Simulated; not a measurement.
Input and output for C4H9O− (`CC(C)(C)[O-]`).

```yaml
crystal:
  periodic: [false, false, false]
  atoms:
    - {symbol: C, position_ang: [-1.282293, 0.650505, 0.160646]}
    - {symbol: C, position_ang: [0.202421, 0.376958, -0.214594]}
    - {symbol: C, position_ang: [0.938456, -0.006860, 1.101086]}
    - {symbol: C, position_ang: [0.214307, -0.884843, -1.124410]}
    - {symbol: O, position_ang: [0.766203, 1.426781, -0.812236]}
    - {symbol: H, position_ang: [-1.320517, 1.521689, 0.822935]}
    - {symbol: H, position_ang: [-1.833357, 0.899345, -0.752298]}
    - {symbol: H, position_ang: [-1.782117, -0.195224, 0.657487]}
    - {symbol: H, position_ang: [0.924950, 0.856956, 1.773912]}
    - {symbol: H, position_ang: [1.983864, -0.230691, 0.864269]}
    - {symbol: H, position_ang: [0.500197, -0.870860, 1.623917]}
    - {symbol: H, position_ang: [-0.243776, -1.773646, -0.663858]}
    - {symbol: H, position_ang: [1.251936, -1.117695, -1.385481]}
    - {symbol: H, position_ang: [-0.320264, -0.652406, -2.051376]}
basis:
  gaussian: {orbitals: def2-SVP}
total_charge: -1
hamiltonian: {xc: {name: PBE}}
scf: {lower_state_search: light}
```

```sh
$ dft run in.yaml --threads 4 --pin off --events-out ev --progress --plain --max-ram 10444MiB
```

Output, abridged:

```
Functional definition: PBE
1297 factors; their error is unknown
mean field evaluation 1: about -6319.2733 eV, gradient 6.2e1 eV
mean field evaluation 2: about -6236.5069 eV, gradient 1.7e2 eV
mean field evaluation 4: about -6328.1708 eV, gradient 8.9e0 eV
mean field evaluation 8: about -6328.4356 eV, gradient 2.0e-1 eV
mean field evaluation 16: about -6328.3786 eV, gradient 1.2e-4 eV
mean field -6328.37858154 eV, -232.5636233425 hartree, gradient 1.8e-5 eV, S^2 0.000000; 0 other end points of the search recorded, 0 dependent functions left out
reference -6328.37861677 eV, -232.5636246372 hartree; 21, 21 occupied and 94, 94 virtual orbitals, 1297 factors
Total energy: -6328.37861677 eV, -232.5636246372 hartree
```

Run time 1.1 s (4 threads of an Arm Neoverse V1 on a shared host); peak host memory 0.62 GiB.
